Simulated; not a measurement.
Input:

```yaml
crystal:
  periodic: [false, false, false]
  atoms:
    - { symbol: Si, position_ang: [-0.220348, 0.611005, -0.009456] }
    - { symbol: "N", position_ang: [0.163514, 0.341645, 1.675485] }
    - { symbol: H, position_ang: [-0.490668, -0.202697, 2.240359] }
    - { symbol: H, position_ang: [1.123147, 0.089586, 1.917458] }
    - { symbol: H, position_ang: [0.790243, 1.582867, -0.54532] }
    - { symbol: H, position_ang: [-1.598018, 1.204399, -0.067936] }
    - { symbol: H, position_ang: [-0.215072, -0.585696, -0.933238] }
    - { symbol: H, position_ang: [1.176618, -3.111942, 2.04747] }
    - { symbol: H, position_ang: [0.919785, -2.431366, 1.85468] }
basis:
  gaussian: { orbitals: "6-31G*" }
hamiltonian:
  xc: pbe
neb:
  order_check: false
  images: 7
  f_tol: 0.05
  max_iterations: 60
  final_atoms:
    - { symbol: Si, position_ang: [0.37023969, 0.11076561, -0.37779897] }
    - { symbol: "N", position_ang: [-0.02019866, -0.7012304, 2.30887863] }
    - { symbol: H, position_ang: [-0.97500133, -1.03280635, 2.49008813] }
    - { symbol: H, position_ang: [0.15061473, 0.05577994, 2.98108591] }
    - { symbol: H, position_ang: [0.57023753, 0.55041107, -1.81273463] }
    - { symbol: H, position_ang: [0.46920857, 1.36000176, 0.44130449] }
    - { symbol: H, position_ang: [-0.99112278, -0.51068987, -0.33506689] }
    - { symbol: H, position_ang: [1.47008642, -0.86487842, -0.0954898] }
    - { symbol: H, position_ang: [0.60513683, -1.46955234, 2.57923512] }
  initial_path:
    images:
      - { positions_ang: [[-0.220348, 0.611005, -0.009456], [0.163514, 0.341645, 1.675485], [-0.490668, -0.202697, 2.240359], [1.123147, 0.089586, 1.917458], [0.790243, 1.582867, -0.54532], [-1.598018, 1.204399, -0.067936], [-0.215072, -0.585696, -0.933238], [1.176618, -3.111942, 2.04747], [0.919785, -2.431366, 1.85468]] }
      - { positions_ang: [[-0.18752771, 0.47526014, 0.00462996], [0.13946774, 0.22059316, 1.80685759], [-0.55338116, -0.28873811, 2.36879208], [1.08050391, 0.10690673, 2.11311513], [0.90358738, 1.24896037, -0.53952551], [-1.42687258, 1.21067918, -0.11832727], [-0.33658348, -0.72202182, -0.82884984], [1.12940665, -2.65385643, 1.63461702], [0.90060025, -2.09998223, 1.73819285]] }
      - { positions_ang: [[-0.15470743, 0.33951528, 0.01871592], [0.11542147, 0.09954133, 1.93823018], [-0.61609432, -0.37477923, 2.49722516], [1.03786082, 0.12422747, 2.30877225], [1.01693177, 0.91505375, -0.53373103], [-1.25572716, 1.21695937, -0.16871855], [-0.45809496, -0.85834764, -0.72446168], [1.0821953, -2.19577086, 1.22176404], [0.88141551, -1.76859845, 1.6217057]] }
      - { positions_ang: [[-0.12188714, 0.20377042, 0.03280188], [0.09137521, -0.02151051, 2.06960278], [-0.67880749, -0.46082034, 2.62565824], [0.99521773, 0.1415482, 2.50442938], [1.13027615, 0.58114712, -0.52793654], [-1.08458174, 1.22323955, -0.21910982], [-0.57960644, -0.99467346, -0.62007352], [1.03498395, -1.73768529, 0.80891105], [0.86223076, -1.43721468, 1.50521855]] }
      - { positions_ang: [[-0.08906685, 0.06802556, 0.04688784], [0.06732895, -0.14256235, 2.20097537], [-0.74152065, -0.54686146, 2.75409132], [0.95257464, 0.15886893, 2.70008651], [1.24362053, 0.24724049, -0.52214206], [-0.91343632, 1.22951974, -0.26950109], [-0.70111792, -1.13099928, -0.51568536], [0.9877726, -1.27959972, 0.39605807], [0.84304601, -1.10583091, 1.3887314]] }
      - { positions_ang: [[0.02575978, 0.07871057, -0.05928386], [0.04544704, -0.28222936, 2.22795118], [-0.79989082, -0.66834768, 2.68809052], [0.75208467, 0.13309668, 2.77033636], [1.07527478, 0.32303314, -0.8447902], [-0.56777509, 1.26214024, -0.0917997], [-0.77361913, -0.97592193, -0.47053074], [1.10835106, -1.1759194, 0.2731711], [0.78356872, -1.19676126, 1.68635733]] }
      - { positions_ang: [[0.14058642, 0.08939558, -0.16545556], [0.02356514, -0.42189637, 2.254927], [-0.85826099, -0.7898339, 2.62208973], [0.55159469, 0.10732444, 2.84058621], [0.90692903, 0.39882578, -1.16743834], [-0.22211387, 1.29476075, 0.0859017], [-0.84612035, -0.82084458, -0.42537613], [1.22892951, -1.07223907, 0.15028414], [0.72409142, -1.28769162, 1.98398326]] }
      - { positions_ang: [[0.25541305, 0.1000806, -0.27162727], [0.00168324, -0.56156339, 2.28190281], [-0.91663116, -0.91132013, 2.55608893], [0.35110471, 0.08155219, 2.91083606], [0.73858328, 0.47461842, -1.49008649], [0.12354735, 1.32738126, 0.2636031], [-0.91862156, -0.66576722, -0.38022151], [1.34950797, -0.96855875, 0.02739717], [0.66461413, -1.37862198, 2.28160919]] }
      - { positions_ang: [[0.37023969, 0.11076561, -0.37779897], [-0.02019866, -0.7012304, 2.30887863], [-0.97500133, -1.03280635, 2.49008813], [0.15061473, 0.05577994, 2.98108591], [0.57023753, 0.55041107, -1.81273463], [0.46920857, 1.36000176, 0.44130449], [-0.99112278, -0.51068987, -0.33506689], [1.47008642, -0.86487842, -0.0954898], [0.60513683, -1.46955234, 2.57923512]] }
```

Run as:

```bash
$ dft run input.yaml --threads 1 --pin off --max-ram 2048MiB --backend cpu --events-out ev --progress --plain --runs-dir out
```

Hardware: 1 thread of Arm Neoverse V2, with other jobs on the host.

Question: Roughly how long does this run take, and how much memory?

Answer: 4.1 min, with a peak of 0.089 GiB, for 29 band iterations.
